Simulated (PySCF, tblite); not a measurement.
# C2H7BBrN: bond homolysis

What do calculations give for the bond homolysis of C2H7BBrN (`CN(C)BBr`)?

Programs: tblite 0.8.0 and PySCF 2.14.0, with routines of our own; each step states its level. All values are computed. Atoms count from 0.

## 1. The starting structure

12 atoms, charge 0, multiplicity 1; geometry from: start built from the parent or by distance geometry.

## 2. Geometry optimisation with GFN2-xTB

The job: settings as JSON, then the geometry in Å.

```
{"job": {"kind": "relax", "xc": "GFN2-xTB", "basis": "xTB"}, "charge": 0, "multiplicity": 1}
C     -1.198600    -0.692800     0.116400
N      0.001300    -0.139000    -0.505700
C      0.106600     1.294100    -0.246200
B      1.245400    -0.823500     0.100500
Br     3.052100    -0.570000    -0.685700
H     -1.303600    -1.781100    -0.080700
H     -1.243900    -0.501000     1.209900
H     -2.095400    -0.203200    -0.336400
H      0.995400     1.721300    -0.750400
H      0.118000     1.538200     0.843500
H     -0.802500     1.802500    -0.701100
H      1.127700    -1.647000     0.983900
```

The run is started by

```console
$ OMP_NUM_THREADS=1 python redox_run.py task.json out
```

The driver reads the jobs from task.json and runs them one after another.

The program printed:

```text
step      E/eV     max force
  0    -438.70638    3.901
  1    -439.02592    2.344
  2    -439.23146    1.751
  3    -439.29993    0.683
  4    -439.34288    0.681
  5    -439.37986    0.814
  6    -439.49860    1.292
  7    -439.58858    1.044
  8    -439.65356    0.692
  9    -439.70551    0.697
 10    -439.74394    0.685
 11    -439.78278    0.691
 12    -439.81191    0.546
 13    -439.82717    0.320
 14    -439.83741    0.344
 15    -439.84967    0.311
 16    -439.86029    0.275
 17    -439.86716    0.209
 18    -439.87322    0.289
 19    -439.88087    0.287
 20    -439.89010    0.261
 21    -439.90018    0.237
 22    -439.90815    0.245
 23    -439.91614    0.223
 24    -439.92596    0.254
 25    -439.93523    0.270
 26    -439.94116    0.184
 27    -439.94412    0.122
 28    -439.94592    0.098
 29    -439.94755    0.099
 30    -439.94877    0.090
 31    -439.94953    0.067
 32    -439.95010    0.064
 33    -439.95084    0.076
 34    -439.95203    0.105
 35    -439.95363    0.130
 36    -439.95516    0.117
 37    -439.95633    0.083
 38    -439.95731    0.081
 39    -439.95837    0.082
 40    -439.95947    0.087
 41    -439.96060    0.072
 42    -439.96174    0.069
 43    -439.96313    0.083
 44    -439.96499    0.102
 45    -439.96721    0.116
 46    -439.96928    0.120
 47    -439.97136    0.106
 48    -439.97344    0.095
 49    -439.97521    0.094
 50    -439.97648    0.160
 51    -439.97797    0.085
 52    -439.97924    0.050
 53    -439.97978    0.047
 54    -439.98003    0.041
 55    -439.98016    0.034
 56    -439.98027    0.022
 57    -439.98034    0.021
 58    -439.98037    0.015
 59    -439.98038    0.014
 60    -439.98040    0.013
 61    -439.98043    0.019
 62    -439.98046    0.018
 63    -439.98047    0.010
```

Along the way: (not every step is listed)

| step | energy from step 0 (eV) | largest force (eV/Å) |
| --- | --- | --- |
| 0 | 0.0000 | 3.9009 |
| 1 | -0.3195 | 2.3440 |
| 2 | -0.5251 | 1.7508 |
| 3 | -0.5935 | 0.6825 |
| 4 | -0.6365 | 0.6814 |
| 5 | -0.6735 | 0.8140 |
| 6 | -0.7922 | 1.2916 |
| 7 | -0.8822 | 1.0442 |
| 8 | -0.9472 | 0.6917 |
| 13 | -1.1208 | 0.3197 |
| 18 | -1.1668 | 0.2887 |
| 23 | -1.2098 | 0.2227 |
| 28 | -1.2395 | 0.0979 |
| 33 | -1.2445 | 0.0758 |
| 38 | -1.2509 | 0.0809 |
| 43 | -1.2567 | 0.0835 |
| 48 | -1.2671 | 0.0954 |
| 53 | -1.2734 | 0.0468 |
| 58 | -1.2740 | 0.0154 |
| 59 | -1.2740 | 0.0139 |
| 60 | -1.2740 | 0.0126 |
| 61 | -1.2740 | 0.0187 |
| 62 | -1.2741 | 0.0177 |
| 63 | -1.2741 | 0.0099 |

Distances of close pairs at the start and the end, largest changes first:

| bond | before (Å) | after (Å) | change (Å) |
| --- | --- | --- | --- |
| N1–B3 | 1.544 | 1.378 | -0.166 |
| B3–Br4 | 1.987 | 1.889 | -0.097 |
| C2–H10 | 1.137 | 1.094 | -0.043 |
| B3–H11 | 1.213 | 1.171 | -0.042 |
| C0–H5 | 1.111 | 1.087 | -0.024 |
| C0–H7 | 1.118 | 1.094 | -0.024 |
| C2–H9 | 1.117 | 1.094 | -0.023 |
| C2–H8 | 1.108 | 1.087 | -0.020 |

The final coordinates are the input of the step that follows.

## 3. Harmonic vibrations with GFN2-xTB

The job: settings as JSON, then the geometry in Å.

```
{"job": {"kind": "ir", "xc": "GFN2-xTB", "basis": "xTB"}, "charge": 0, "multiplicity": 1}
C     -1.196871    -0.625815     0.313178
N      0.123884    -0.128847    -0.012102
C      0.116652     1.306846    -0.208297
B      1.219873    -0.958925    -0.107672
Br     2.932452    -0.281537    -0.529928
H     -1.163454    -1.699301     0.479029
H     -1.571473    -0.139569     1.218190
H     -1.891959    -0.413059    -0.504004
H      1.104662     1.666953    -0.484120
H     -0.195688     1.810077     0.711324
H     -0.587705     1.573076    -1.001262
H      1.112024    -2.111269     0.073610
```

The program printed:

```text
mode    cm-1     km/mol
  1     128.4      0.89
  2     154.3      1.05
  3     203.2      4.31
  4     206.0      4.11
  5     327.0      0.61
  6     362.3      7.91
  7     448.4      1.32
  8     713.0      7.35
  9     725.1     83.08
 10     884.2      1.51
 11    1049.3     18.24
 12    1066.6      4.75
 13    1089.5      0.05
 14    1140.7      5.25
 15    1144.8    142.81
 16    1212.7     50.71
 17    1417.0      9.43
 18    1422.1     10.68
 19    1461.4     96.91
 20    1468.6      2.03
 21    1481.0      8.96
 22    1483.0      8.33
 23    1520.1    114.00
 24    2634.7     98.41
 25    2946.4     43.40
 26    2950.2     16.74
 27    2966.1     18.36
 28    2973.0     63.31
 29    3046.8     10.54
 30    3049.3     25.51
ZPE 249.273  H(298)-E 269.366  G(298)-E 167.085 kJ/mol  S 343.05 J/(mol K)
```

The strongest bands and the atoms that carry them (share of the mass-weighted mode):

| cm⁻¹ | km/mol | atoms |
| --- | --- | --- |
| 725 | 83.1 | H11 71 %, B3 26 % |
| 1145 | 142.8 | B3 19 %, H8 15 %, H5 13 %, H11 12 % |
| 1213 | 50.7 | N1 57 %, C2 13 %, C0 12 % |
| 1461 | 96.9 | N1 21 %, H7 14 %, H9 14 %, B3 13 % |
| 1520 | 114.0 | N1 29 %, H10 13 %, B3 13 %, H9 13 % |
| 2635 | 98.4 | H11 92 % |
| 2946 | 43.4 | H7 50 %, H6 38 % |
| 2973 | 63.3 | H10 44 %, H9 31 %, H6 12 % |

## 4. Relaxing the molecule at PBE0-D3(BJ)/def2-SVP

Settings changed since step 3:

```diff
@@ -1,2 +1,2 @@
-{"job": {"kind": "ir", "xc": "GFN2-xTB", "basis": "xTB"}, "charge": 0, "multiplicity": 1}
+{"job": {"xc": "PBE0", "basis": "def2-SVP", "d3": "d3bj", "grid": 1, "kind": "geom"}, "charge": 0, "multiplicity": 1}
 C     -1.196871    -0.625815     0.313178
```

The program printed:

```text
step   0  E = -2733.33815521  max force = 0.017179
step   1  E = -2733.34017754  max force = 0.002826
step   2  E = -2733.34021043  max force = 0.000233
step   3  E = -2733.34020970  max force = 0.000121
optimisation converged
```

Wall time 23 s (1 thread of Arm Neoverse V1, shared host).

Along the way:

| step | energy from step 0 (eV) | largest force component (eV/Å) |
| --- | --- | --- |
| 0 | 0.0000 | 0.8834 |
| 1 | -0.0550 | 0.1453 |
| 2 | -0.0559 | 0.0120 |
| 3 | -0.0559 | 0.0062 |

Close pairs (by a distance rule), those that changed most:

| bond | before (Å) | after (Å) | change (Å) |
| --- | --- | --- | --- |
| B3–Br4 | 1.889 | 1.933 | +0.044 |
| B3–H11 | 1.171 | 1.204 | +0.032 |
| N1–B3 | 1.378 | 1.390 | +0.012 |
| C0–H6 | 1.094 | 1.104 | +0.011 |
| C0–H7 | 1.094 | 1.104 | +0.010 |
| C2–H10 | 1.094 | 1.104 | +0.010 |
| C0–H5 | 1.087 | 1.097 | +0.010 |
| C2–H9 | 1.094 | 1.104 | +0.010 |

The end geometry stands in the next job.

| at the end point | value |
| --- | --- |
| point group (found at 0.08 Å tolerance) | Cs |
| rotational constants (GHz, main isotopes) | 8.918, 1.421, 1.245 |
| dipole moment (D) | 3.03 |

## 5. Single point (C2H7BBrN): wB97X-D3(BJ)/def2-TZVP

Geometry: PBE0-D3(BJ)/def2-SVP.

The job: settings as JSON, then the geometry in Å.

```
{"job": {"kind": "sp", "xc": "wB97X", "basis": "def2-TZVP", "d3": "d3bj", "grid": 2}, "charge": 0, "multiplicity": 1}
C     -1.184259    -0.646393     0.324028
N      0.114941    -0.105467    -0.012774
C      0.111063     1.324177    -0.219624
B      1.222529    -0.939767    -0.112713
Br     2.981225    -0.274260    -0.560674
H     -1.116672    -1.731543     0.468985
H     -1.572419    -0.191467     1.252172
H     -1.915388    -0.443874    -0.478139
H      1.117944     1.675541    -0.474496
H     -0.226732     1.848765     0.690891
H     -0.576878     1.597306    -1.038443
H      1.119122    -2.123402     0.079342
```

The program printed:

```text
coarse grid: 45296 points
cycle   1  E = -2734.2881018180  dE = -4.830e-01  |g| = 3.436e-01  |ddm| = 2.409e+00
cycle   2  E = -2734.3099352435  dE = -2.183e-02  |g| = 1.726e-01  |ddm| = 4.136e-01
cycle   3  E = -2734.3146890695  dE = -4.754e-03  |g| = 4.029e-02  |ddm| = 1.212e-01
cycle   4  E = -2734.3150868222  dE = -3.978e-04  |g| = 2.038e-02  |ddm| = 4.128e-02
cycle   5  E = -2734.3151756498  dE = -8.883e-05  |g| = 4.271e-03  |ddm| = 1.580e-02
cycle   6  E = -2734.3151818317  dE = -6.182e-06  |g| = 1.206e-03  |ddm| = 5.031e-03
final grid: 95296 points
cycle   7  E = -2734.3151978183  dE = -4.955e-07  |g| = 9.115e-04  |ddm| = 2.082e-03
cycle   8  E = -2734.3151978974  dE = -7.906e-08  |g| = 9.012e-04  |ddm| = 1.200e-03
cycle   9  E = -2734.3151980612  dE = -1.638e-07  |g| = 9.153e-05  |ddm| = 4.978e-04
cycle  10  E = -2734.3151980669  dE = -5.686e-09  |g| = 6.402e-05  |ddm| = 1.752e-04
converged SCF energy = -2734.3151980669
```

Wall time 17 s (1 thread of Arm Neoverse V1, shared host); peak memory 0.79 GiB.

## 6. Optimising the geometry with GFN2-xTB

This step treats C2H6BBrN radical, labelled `[CH2]N(C)BBr` (the label fixes atoms and charge, not where charge and spin sit).

The job: settings as JSON, then the geometry in Å.

```
{"job": {"kind": "relax", "xc": "GFN2-xTB", "basis": "xTB"}, "charge": 0, "multiplicity": 2}
C     -1.168000    -0.652500     0.318700
N      0.104200    -0.096800    -0.035800
C      0.128500     1.316600    -0.216400
B      1.220000    -0.925100    -0.133300
Br     2.978000    -0.278100    -0.549300
H     -1.583400    -0.193200     1.243400
H     -1.915000    -0.438000    -0.489100
H      1.129400     1.684600    -0.469500
H     -0.217700     1.841900     0.689700
H     -0.586200     1.594600    -1.033100
H      1.112200    -2.127400     0.072500
```

The program printed:

```text
step      E/eV     max force
  0    -423.18916    2.784
  1    -423.37593    1.656
  2    -423.46092    0.670
  3    -423.49517    0.530
  4    -423.51922    0.296
  5    -423.52641    0.274
  6    -423.53458    0.219
  7    -423.53987    0.185
  8    -423.54428    0.175
  9    -423.54941    0.177
 10    -423.55656    0.247
 11    -423.56469    0.286
 12    -423.57101    0.235
 13    -423.57495    0.260
 14    -423.57821    0.217
 15    -423.58122    0.158
 16    -423.58383    0.149
 17    -423.58557    0.124
 18    -423.58666    0.115
 19    -423.58740    0.073
 20    -423.58783    0.054
 21    -423.58801    0.028
 22    -423.58809    0.025
 23    -423.58820    0.030
 24    -423.58840    0.049
 25    -423.58879    0.071
 26    -423.58953    0.103
 27    -423.59102    0.142
 28    -423.59351    0.252
 29    -423.59706    0.304
 30    -423.60714    0.346
 31    -423.62591    0.482
 32    -423.63028    0.810
 33    -423.59595    1.426
 34    -423.68454    1.261
 35    -423.65468    1.233
 36    -423.74199    0.594
 37    -423.77910    0.764
 38    -423.84096    0.736
 39    -423.88096    1.491
 40    -423.99232    0.728
 41    -424.04719    0.959
 42    -424.08532    0.808
 43    -424.10250    0.408
 44    -424.12660    0.308
 45    -424.14461    0.379
 46    -424.15179    0.204
 47    -424.16025    0.242
 48    -424.16718    0.208
 49    -424.17299    0.173
 50    -424.17699    0.157
 51    -424.18031    0.173
 52    -424.18302    0.127
 53    -424.18561    0.177
 54    -424.18801    0.094
 55    -424.18932    0.058
 56    -424.18972    0.061
 57    -424.18988    0.044
 58    -424.19004    0.038
 59    -424.19019    0.036
 60    -424.19027    0.031
 61    -424.19032    0.022
 62    -424.19034    0.017
 63    -424.19035    0.016
 64    -424.19036    0.015
 65    -424.19038    0.012
 66    -424.19039    0.009
```

The steps of the relaxation: (not every step is listed)

| step | energy from step 0 (eV) | largest force (eV/Å) |
| --- | --- | --- |
| 0 | 0.0000 | 2.7838 |
| 1 | -0.1868 | 1.6556 |
| 2 | -0.2718 | 0.6702 |
| 3 | -0.3060 | 0.5297 |
| 4 | -0.3301 | 0.2964 |
| 5 | -0.3372 | 0.2741 |
| 6 | -0.3454 | 0.2188 |
| 7 | -0.3507 | 0.1855 |
| 8 | -0.3551 | 0.1753 |
| 13 | -0.3858 | 0.2602 |
| 18 | -0.3975 | 0.1146 |
| 23 | -0.3990 | 0.0296 |
| 28 | -0.4043 | 0.2516 |
| 33 | -0.4068 | 1.4262 |
| 38 | -0.6518 | 0.7360 |
| 43 | -0.9133 | 0.4075 |
| 48 | -0.9780 | 0.2083 |
| 53 | -0.9964 | 0.1774 |
| 58 | -1.0009 | 0.0380 |
| 61 | -1.0012 | 0.0218 |
| 62 | -1.0012 | 0.0170 |
| 63 | -1.0012 | 0.0158 |
| 64 | -1.0012 | 0.0147 |
| 65 | -1.0012 | 0.0122 |
| 66 | -1.0012 | 0.0090 |

Distances of close pairs at the start and the end, largest changes first:

| bond | before (Å) | after (Å) | change (Å) |
| --- | --- | --- | --- |
| C0–N1 | 1.433 | 1.356 | -0.077 |
| B3–H10 | 1.225 | 1.170 | -0.055 |
| C0–H6 | 1.121 | 1.070 | -0.051 |
| C0–H5 | 1.113 | 1.071 | -0.042 |
| N1–C2 | 1.425 | 1.455 | +0.030 |
| B3–Br4 | 1.919 | 1.890 | -0.029 |
| C2–H9 | 1.120 | 1.092 | -0.028 |
| N1–B3 | 1.393 | 1.408 | +0.015 |

The final coordinates are the input of the step that follows.

## 7. Infrared spectrum with GFN2-xTB

The job: settings as JSON, then the geometry in Å.

```
{"job": {"kind": "ir", "xc": "GFN2-xTB", "basis": "xTB"}, "charge": 0, "multiplicity": 2}
C     -1.200250    -0.448938     0.274632
N      0.052404    -0.031457    -0.034671
C      0.196107     1.414963    -0.094214
B      1.100895    -0.937873    -0.284779
Br     2.839951    -0.330032    -0.708563
H     -1.969655     0.272639     0.460458
H     -1.400169    -1.497830     0.341087
H      1.232695     1.697625    -0.260711
H     -0.142550     1.860270     0.842767
H     -0.411907     1.816923    -0.907797
H      0.904477    -2.089790    -0.230566
```

The program printed:

```text
mode    cm-1     km/mol
  1      41.3      0.02
  2     142.3      8.20
  3     214.2      4.58
  4     336.1      0.33
  5     370.5      7.87
  6     411.2      0.24
  7     473.8      7.44
  8     478.8     33.17
  9     673.0     62.41
 10     710.4      6.03
 11     897.9      2.87
 12    1008.7      8.56
 13    1084.3     13.38
 14    1106.1      2.57
 15    1111.9    125.81
 16    1291.3     49.59
 17    1372.1     18.85
 18    1415.7      0.76
 19    1423.2     28.60
 20    1466.2      3.60
 21    1484.8      4.54
 22    2654.5     79.25
 23    2979.1     14.26
 24    2997.7     19.15
 25    3048.4      9.85
 26    3152.4      3.06
 27    3204.8     21.19
ZPE 212.640  H(298)-E 233.031  G(298)-E 128.802 kJ/mol  S 349.58 J/(mol K)
```

Which atoms move in the most intense modes:

| cm⁻¹ | km/mol | atoms |
| --- | --- | --- |
| 479 | 33.2 | H6 62 %, C0 20 % |
| 673 | 62.4 | H10 66 %, B3 29 % |
| 1112 | 125.8 | H10 32 %, B3 28 % |
| 1291 | 49.6 | N1 54 %, H6 16 %, C2 10 %, C0 10 % |
| 1423 | 28.6 | H9 28 %, H8 26 %, H7 22 % |
| 2654 | 79.2 | H10 92 % |
| 2998 | 19.1 | H8 77 %, H9 18 % |
| 3205 | 21.2 | H6 61 %, H5 29 %, C0 10 % |

## 8. Geometry optimisation at PBE0-D3(BJ)/def2-SVP

This step treats C2H6BBrN radical, labelled `[CH2]N(C)BBr` (the label fixes atoms and charge, not where charge and spin sit).

Settings changed since step 7:

```diff
@@ -1,2 +1,2 @@
-{"job": {"kind": "ir", "xc": "GFN2-xTB", "basis": "xTB"}, "charge": 0, "multiplicity": 2}
+{"job": {"xc": "PBE0", "basis": "def2-SVP", "d3": "d3bj", "grid": 1, "kind": "geom"}, "charge": 0, "multiplicity": 2}
 C     -1.200250    -0.448938     0.274632
```

The program printed:

```text
step   0  E = -2732.68106917  max force = 0.016317
step   1  E = -2732.68324932  max force = 0.002138
step   2  E = -2732.68327964  max force = 0.000220
step   3  E = -2732.68328567  max force = 0.000155
optimisation converged
```

It took 32 s on 1 thread of Arm Neoverse V1, shared host.

The steps of the relaxation:

| step | energy from step 0 (eV) | largest force component (eV/Å) |
| --- | --- | --- |
| 0 | 0.0000 | 0.8391 |
| 1 | -0.0593 | 0.1099 |
| 2 | -0.0601 | 0.0113 |
| 3 | -0.0603 | 0.0080 |

Close pairs (by a distance rule), those that changed most:

| bond | before (Å) | after (Å) | change (Å) |
| --- | --- | --- | --- |
| B3–Br4 | 1.890 | 1.926 | +0.036 |
| B3–H10 | 1.170 | 1.202 | +0.032 |
| C0–N1 | 1.356 | 1.378 | +0.021 |
| C0–H6 | 1.070 | 1.088 | +0.018 |
| C0–H5 | 1.071 | 1.089 | +0.018 |
| C2–H8 | 1.091 | 1.101 | +0.010 |
| C2–H9 | 1.092 | 1.101 | +0.009 |
| C2–H7 | 1.087 | 1.095 | +0.008 |

The next job starts from the end point, and lists it.

| at the end point | value |
| --- | --- |
| rotational constants (GHz, main isotopes) | 9.239, 1.488, 1.292 |
| dipole moment (D) | 2.55 |
| ⟨S²⟩ | 0.757 |

[end of part 1 of 4]
